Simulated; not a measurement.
Results of PBE (plane waves, PAW) for Se (R-3, No. 148).

Settings: plane-wave cutoff 500 eV, scalar-relativistic PAW data made under PBE.

Computed at the level's own relaxed cell.

### Question
Give the computed volume per atom, lattice constant a and lattice parameter c.

### Answer

volume per atom: 32.98 Å³/atom
lattice constant a: 11.048 Å
lattice parameter c: 5.616 Å

Note: the cell comes from a level without a dispersion term, which matters for the spacing of layers, chains or molecules; the volume lies 20 % above that of the published cell.

Computed values are for the static lattice.

The result took roughly 14 core-minutes.
